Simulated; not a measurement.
System: C6H11S (charge 0, doublet). It need not be the lowest isomer of its formula. 
Geometry from a B3LYP-D3(BJ)/def2-TZVP optimisation:
```
C
H 1 1.0937
H 1 1.0963 2 105.95
C 1 1.5280 2 108.25 3 116.50
H 4 1.0937 1 109.93 2 61.78
H 4 1.0941 5 106.69 1 116.56
C 1 1.5298 2 108.05 3 -116.10
H 7 1.0931 1 110.41 2 -66.72
H 7 1.0945 8 106.54 1 -116.75
C 7 1.5299 8 109.34 9 -115.72
H 10 1.0908 7 110.47 8 78.44
H 10 1.0918 11 107.00 7 -120.79
C 4 1.5441 5 108.79 6 116.48
H 13 1.0923 4 108.37 5 -77.18
H 13 1.0986 14 105.87 4 115.98
C 13 1.4898 14 107.33 15 118.79
H 16 1.0809 13 120.42 14 10.92
S 16 1.7147 17 113.02 13 179.22
```
Charge 0, spin multiplicity 2.


Property: enthalpy of formation at 298 K (from the atomisation energy, B3LYP-D3(BJ)/def2-TZVP harmonic zero-point and thermal terms from the program, and the atoms' enthalpies of formation in the G2/97 table; no spin-orbit terms, and no core term in the frozen-core levels), in kcal/mol. Valence correlation only, unless marked. Open shells are spin-unrestricted. No spin-orbit coupling. Non-relativistic. The coupled-cluster limit lacks core correlation, which all-electron functionals hold. CBS(X,Y): correlation extrapolated as X^-3; Hartree-Fock from the larger set. The bracket is a focal-point correction in the basis named.

```csv
level,program,enthalpy of formation at 298 K (kcal/mol)
HF/6-31G,unnamed code,534.4
PBE0/STO-3G,unnamed code,-336.6
PBE0/def2-TZVP,unnamed code,13.1
PBE0/def2-TZVPD,unnamed code,12.8
BHLYP-D3(BJ)/def2-TZVPD,unnamed code + dftd3,62.7
BHLYP/def2-TZVPD,unnamed code,78.2
HSE06/def2-TZVPD,unnamed code,11.1
LC-wPBE-D4/def2-TZVPD,unnamed code + dftd4,10.5
B2PLYP-D4/def2-TZVPD,unnamed code + dftd4,41.1
MP2/STO-3G,unnamed code,-24.2
MP2/6-31G*,unnamed code,152.2
SCS-MP2/cc-pV(D+d)Z,unnamed code,140.5
CCSD/STO-3G,unnamed code,-48.3
CCSD/cc-pV(T+d)Z,unnamed code,90.9
"RI-MP2/CBS(cc-pV(T+d)Z,cc-pV(Q+d)Z)+[CCSD(T)-MP2]/cc-pV(T+d)Z",unnamed code,25.9
```
